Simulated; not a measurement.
Input file for the program: R-RI-MP2/def2-QZVPPD on SiH4 (SMILES [SiH4]) with ghost functions. Files ending in .json are basis or fitting sets from the Basis Set Exchange.

Input:
```yaml
crystal:
  periodic: [false, false, false]
  atoms:
    - {symbol: Si, position_ang: [0.21561361, -0.23727616, 0.01070586]}
    - {symbol: H, position_ang: [0.80358519, -1.54370942, 0.37642308]}
    - {symbol: H, position_ang: [-0.99321581, -0.00538389, 0.84144561]}
    - {symbol: H, position_ang: [-0.18081622, -0.23855966, -1.41453560]}
    - {symbol: H, position_ang: [1.18768323, 0.84669029, 0.26766979]}
basis:
  gaussian:
    orbitals: def2-QZVPPD.json
    fitting: {mean_field: def2-universal-JKFIT, correlation: def2-QZVPPD-RIFIT.json}
    ghost_atoms:
      - {symbol: Br, position_ang: [-0.05220477, -0.03828097, 4.18425666]}
      - {symbol: H, position_ang: [-0.71373053, 0.02107189, 2.92086446]}
magnetization: {spin_polarized: false}
correlation: {method: mp2, electrons: outside_noble_gas}
scf: {lower_state_search: off}
```

It printed:

```
WARN dft: RAYON_NUM_THREADS=1 ignored (pool sized by the plan → 1); use --threads N
Functional definition: HF
these checks for a lower state are left out or cut short: stability, starts, cluster_reference, orbital_swaps, neighbouring_geometries, increment
integrals: 0.37 GiB planned
484 factors; integrals over basis functions are off by at most 2.7e0 eV
mean field: 0.64 GiB planned
mean field evaluation 1: about -7925.1106 eV, gradient 1.0e1 eV
mean field evaluation 2: about -7925.7283 eV, gradient 3.2e0 eV
mean field evaluation 4: about -7925.8019 eV, gradient 9.6e-2 eV
mean field -7925.80191029 eV, -291.2678479016 hartree, gradient 1.4e-6 eV, S^2 0.000000; 0 other end points of the search recorded, 0 dependent functions left out
5 core orbitals not correlated
822 factors; their error is unknown
reference -7925.80191029 eV, -291.2678479016 hartree; 4, 4 occupied and 330, 330 virtual orbitals, 822 factors
second order -4.16976825 eV of doubles, -0.00000000 eV of singles
Total energy: -7929.97167853 eV, -291.4210840583 hartree
Checks for a lower state left out: stability, starts, cluster_reference, orbital_swaps, neighbouring_geometries, increment
```

The calculation finished and met its thresholds.

Cost: about 2.4 core-seconds (a rough figure).
